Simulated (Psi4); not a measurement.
# CH (SMILES [CH]): UCCSD(T)/3-21G (sweep point 2)

What is the vertical ionisation energy of CH at UCCSD(T)/3-21G (sweep point 2)? Input form: a Python script.

Program for the calculation: Psi4 1.11.

## 1. The system as given

CH has 2 atoms, charge 0, and is taken as a doublet. SMILES: `[CH]`. The shape is that of a GFN2-xTB optimisation.

Bond lengths: C1–H2 1.114 Å.

## 2. A single-point energy at UCCSD(T)/3-21G (sweep point 2)

calc.py reads:

```python
import psi4

psi4.set_memory('1600 MB')
psi4.set_num_threads(1)
psi4.core.set_output_file('run.log', False)

mol = psi4.geometry("""
0 2
C      0.000000     0.000000     0.000000
H      0.000000     0.000000     1.114340
symmetry c1
""")

psi4.set_options(dict(basis='3-21G', reference='uhf', puream=True, scf_type='pk', num_frozen_docc=1, maxiter=150))

e_tot = psi4.energy('ccsd(t)')
print(f'total energy {e_tot:.8f} hartree = {e_tot * 27.211386:.5f} eV')
```

Command:

```bash
$ python calc.py
```

run.log:

```text
[...]
  Running in c1 symmetry.
[...]
  Nuclear repulsion =    2.849276938833749
[...]
  Multiplicity = 2
[...]
  Nalpha       = 4
  Nbeta        = 3
[...]
    Number of basis functions: 11
[...]
   @UHF iter   1:   -38.04410819168137   -7.77661e-01   8.97940e-03 DIIS/ADIIS
[...]
   @UHF iter  11:   -38.05190364866924   -3.55271e-14   1.64570e-09 DIIS
[...]
   @S^2 Observed:                7.531189344E-01
[...]
    Orbital Energies [Eh]
    ---------------------
    Alpha Occupied:
       1A    -11.255657     2A     -0.877495     3A     -0.459148
       4A     -0.412909
    Alpha Virtual:
       5A      0.060373     6A      0.297352     7A      0.906551
       8A      0.961957     9A      0.984254    10A      1.166330
      11A      1.462633
    Beta Occupied:
       1A    -11.233741     2A     -0.785722     3A     -0.415333
[...]
  @UHF Final Energy:   -38.05190364866924
   => Energetics <=
    Nuclear Repulsion Energy =              2.8492769388337487
    One-Electron Energy =                 -56.3623559850788354
    Two-Electron Energy =                  15.4611753975758521
    Total Energy =                        -38.0519036486692386
  UHF NO Occupations:
  HONO-2 :    2  A 1.9998695
  HONO-1 :    3  A 1.9985703
[...]
 Multipole Moments:
 ------------------------------------------------------------------------------------
     Multipole            Electronic (a.u.)      Nuclear  (a.u.)        Total (a.u.)
 ------------------------------------------------------------------------------------
 L = 1.  Multiply by 2.5417464519 to convert [e a0] to [Debye]
 Dipole X            :         -0.0000000            0.0000000           -0.0000000
 Dipole Y            :          0.0000000            0.0000000            0.0000000
 Dipole Z            :         -0.3141727            0.9637212            0.6495485
 Magnitude           :                                                    0.6495485
[...]
      * MP2 total energy                      =  -38.096699362844625
[...]
      * CCSD total energy                     =  -38.115212498101883
[...]
      * CCSD(T) total energy                     =  -38.115977631656335
```

On the terminal:

```text
total energy -38.11597763 hartree = -1037.18858 eV
```

Run time: 4.5 s. Hardware: 1 thread of Intel Xeon Platinum 8488C (Sapphire Rapids), shared host; peak memory 0.18 GiB.

## 3. The singlet cation, same level

run.py reads:

```python
import psi4

psi4.set_memory(1600000000)
psi4.set_num_threads(1)
psi4.set_output_file('ch.out', False)

mol = psi4.geometry("""
1 1
C      0.000000     0.000000     0.000000
H      0.000000     0.000000     1.114340
symmetry c1
""")

psi4.set_options({
    'puream': True,
    'scf_type': 'pk',
    'num_frozen_docc': 1,
})

e_tot = psi4.energy('ccsd(t)/3-21G', molecule=mol)
print(f'ccsd(t)/3-21G energy: {e_tot:.10f} Eh')
```

Command:

```bash
$ python run.py
```

ch.out:

```text
[...]
  Running in c1 symmetry.
[...]
  Nuclear repulsion =    2.849276938833749
[...]
  Multiplicity = 1
[...]
  Nalpha       = 3
  Nbeta        = 3
[...]
    Number of basis functions: 11
[...]
   @RHF iter   1:   -37.62959710189048   -3.63150e-01   2.49131e-02 ADIIS/DIIS
[...]
   @RHF iter   8:   -37.67914472369691   -3.76588e-13   3.32584e-09 DIIS
[...]
    Orbital Energies [Eh]
    ---------------------
    Doubly Occupied:
       1A    -11.795318     2A     -1.262537     3A     -0.870982
    Virtual:
       4A     -0.336134     5A     -0.336134     6A     -0.035605
       7A      0.571802     8A      0.571802     9A      0.581517
      10A      0.769886    11A      1.057878
    Final Occupation by Irrep:
              A
    DOCC [     3 ]
    NA   [     3 ]
[...]
  @RHF Final Energy:   -37.67914472369691
   => Energetics <=
    Nuclear Repulsion Energy =              2.8492769388337487
    One-Electron Energy =                 -53.1991686529578161
    Two-Electron Energy =                  12.6707469904271477
    Total Energy =                        -37.6791447236969219
[...]
 Multipole Moments:
 ------------------------------------------------------------------------------------
     Multipole            Electronic (a.u.)      Nuclear  (a.u.)        Total (a.u.)
 ------------------------------------------------------------------------------------
 L = 1.  Multiply by 2.5417464519 to convert [e a0] to [Debye]
 Dipole X            :         -0.0000000            0.0000000           -0.0000000
 Dipole Y            :         -0.0000000            0.0000000           -0.0000000
 Dipole Z            :         -0.1333134            0.9637212            0.8304078
 Magnitude           :                                                    0.8304078
[...]
      * MP2 total energy                      =  -37.723646728705674
[...]
      * CCSD total energy                     =  -37.749698122737321
[...]
      * CCSD(T) total energy                  =  -37.750460881386822
```

On the terminal:

```text
ccsd(t)/3-21G energy: -37.7504608814 Eh
```

Wall time 4.2 s (1 thread of Intel Xeon Platinum 8488C (Sapphire Rapids), shared host); peak memory 0.18 GiB.

## 4. Outcome

Level: UCCSD(T)/3-21G (sweep point 2), 1 core orbital frozen.

| quantity | value |
| --- | --- |
| doublet CH: total energy | -38.11598 Eh |
| doublet CH: HOMO energy (Hartree–Fock orbitals) (highest over α and β) | -11.24 eV |
| doublet CH: LUMO energy (Hartree–Fock orbitals) (lowest over α and β) | 1.64 eV |
| doublet CH: correlation energy (1 core orbital frozen) | -64.1 mEh |
| doublet CH: (T) correction | -0.77 mEh |
| doublet CH: ⟨S²⟩ of the reference determinant | 0.753 |
| doublet CH: T1 diagnostic | 0.010 |
| singlet cation: total energy | -37.75046 Eh |
| singlet cation: HOMO energy (Hartree–Fock orbitals) | -23.70 eV |
| singlet cation: LUMO energy (Hartree–Fock orbitals) | -9.15 eV |
| singlet cation: HOMO–LUMO gap (Hartree–Fock orbitals) | 14.55 eV |
| singlet cation: correlation energy (1 core orbital frozen) | -71.3 mEh |
| singlet cation: (T) correction | -0.76 mEh |
| singlet cation: T1 diagnostic | 0.011 |
| vertical ionisation energy (to the singlet cation) | 9.946 eV |

What this shows: Removing an electron at fixed nuclei costs 9.95 eV (229 kcal/mol). Only the singlet of the ionised species was computed; a triplet could lie lower. The triples (doublet CH) make up 1.2 % of the correlation energy. The triples (singlet cation) make up 1.1 % of the correlation energy.
